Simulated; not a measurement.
The input, for the program:

```yaml
crystal:
  periodic: [false, false, false]
  atoms:
    - {symbol: C, position_ang: [0.000000, 0.000000, 0.000000]}
    - {symbol: Ga, position_ang: [0.000000, 0.000000, 2.001600]}
basis:
  gaussian: {orbitals: def2-SVPD, fitting: {mean_field: def2-universal-jkfit}}
magnetization: {spin_polarized: true, initial_magnetization: 5}
hamiltonian: {pseudopotentials: {relativity: scalar}}
correlation: {method: ccsd_t, electrons: outside_noble_gas, diis_vectors: 12}
scf: {lower_state_search: off}
```

```sh
$ dft run in.yaml --threads 1 --pin off --events-out ev --progress --plain --max-ram 2393MiB
```

Question: Roughly how long does this take on 1 thread of Arm Neoverse N1, shared host, and how much host memory?

Answer: 1.2 s wall and 0.27 GiB.

```
these checks for a lower state are left out or cut short: stability, starts, cluster_reference, orbital_swaps, neighbouring_geometries, increment
341 factors; integrals over basis functions are off by at most 2.0e-1 eV
mean field evaluation 1: about -53759.7861 eV, gradient 8.2e0 eV
mean field evaluation 2: about -53760.5077 eV, gradient 3.8e0 eV
mean field evaluation 4: about -53760.7006 eV, gradient 8.1e-1 eV
mean field evaluation 8: about -53760.7198 eV, gradient 1.2e-6 eV
mean field -53760.71977639 eV, -1975.6700114575 hartree, gradient 1.2e-6 eV, S^2 8.761289; 0 other end points of the search recorded, 0 dependent functions left out
15 core orbitals not correlated: weight in the atoms' cores, before any rotation towards them, 0.996 or more for the frozen orbitals, at most 0.005 for the correlated occupied ones
reference -53760.71977639 eV, -1975.6700114575 hartree; 6, 1 occupied and 37, 42 virtual orbitals, 341 factors
second order -2.11575224 eV of doubles, -0.00000000 eV of singles
cycle   1  -2.46930499 eV  change   -3.5e-1 eV  update   5.5e-2
cycle   2  -2.62386306 eV  change   -1.5e-1 eV  update   2.8e-2
cycle   3  -2.65058024 eV  change   -2.7e-2 eV  update   1.3e-2
cycle   4  -2.65223460 eV  change   -1.7e-3 eV  update   5.6e-3
cycle   5  -2.65553404 eV  change   -3.3e-3 eV  update   2.5e-3
cycle   6  -2.65545503 eV  change    7.9e-5 eV  update   7.3e-4
cycle   7  -2.65554939 eV  change   -9.4e-5 eV  update   2.3e-4
cycle   8  -2.65554689 eV  change    2.5e-6 eV  update   8.1e-5
cycle   9  -2.65551370 eV  change    3.3e-5 eV  update   2.4e-5
cycle  10  -2.65551856 eV  change   -4.9e-6 eV  update   8.1e-6
perturbative correction -0.08866956 eV, -0.0032585463 hartree
Total energy: -53763.46396451 eV, -1975.7708585111 hartree
Relativity: scalar
Checks for a lower state left out: stability, starts, cluster_reference, orbital_swaps, neighbouring_geometries, increment
```
